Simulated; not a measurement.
Program: an electronic-structure code.

The input (input.yaml):

```yaml
crystal:
  periodic: [false, false, false]
  atoms:
    - { symbol: Si, position_ang: [0.000294, 0.0, -0.232133] }
    - { symbol: H, position_ang: [8.0e-05, 0.0, 1.27098] }
    - { symbol: H, position_ang: [1.417324, 0.0, -0.733131] }
    - { symbol: H, position_ang: [-0.708116, 1.227121, -0.733434] }
    - { symbol: H, position_ang: [-0.708116, -1.227121, -0.733434] }
    - { symbol: H, position_ang: [-6.6e-05, 0.0, 4.082554] }
magnetization:
  spin_polarized: true
  initial_magnetization: 1
basis:
  gaussian: { orbitals: def2-SVP }
hamiltonian:
  xc: pbe
  dispersion: d4
neb:
  order_check: false
  images: 5
  f_tol: 0.03
  max_iterations: 8
  final_atoms:
    - { symbol: Si, position_ang: [0.00065259, 0.0, -0.46850086] }
    - { symbol: H, position_ang: [-5.554e-05, 0.0, 2.68640418] }
    - { symbol: H, position_ang: [1.43555777, 0.0, -0.91876157] }
    - { symbol: H, position_ang: [-0.71714118, 1.242853, -0.91770448] }
    - { symbol: H, position_ang: [-0.71714118, -1.242853, -0.91770448] }
    - { symbol: H, position_ang: [-0.00047246, 0.0, 3.45766921] }
  initial_path: idpp
  optimiser: bfgs
```

Launched with:

```bash
$ dft run input.yaml --threads 1 --pin off --max-ram 2048MiB --backend cpu --events-out ev --progress --plain --runs-dir out
```

Problem. What happens when this is run?

Solution. The input was rejected before any iteration.

```
Error: YAML parse error: error: line 31 column 14: unknown variant `bfgs`, expected one of quadratic_models, fire, lbfgs
  --> <input>:31:14
   |
29 |     - { symbol: H, position_ang: [-0.00047246, 0.0, 3.45766921] }
30 |   initial_path: idpp
31 |   optimiser: bfgs
   |              ^ unknown variant `bfgs`, expected one of quadratic_models, fire, lbfgs
```

Time and hardware: the PBE-D4/def2-SVP path search behind this (6 atoms in its input) lasted 0.02 s of wall time on one thread of Arm Neoverse V2. The host was shared, so the time is rough. The program was a development build.
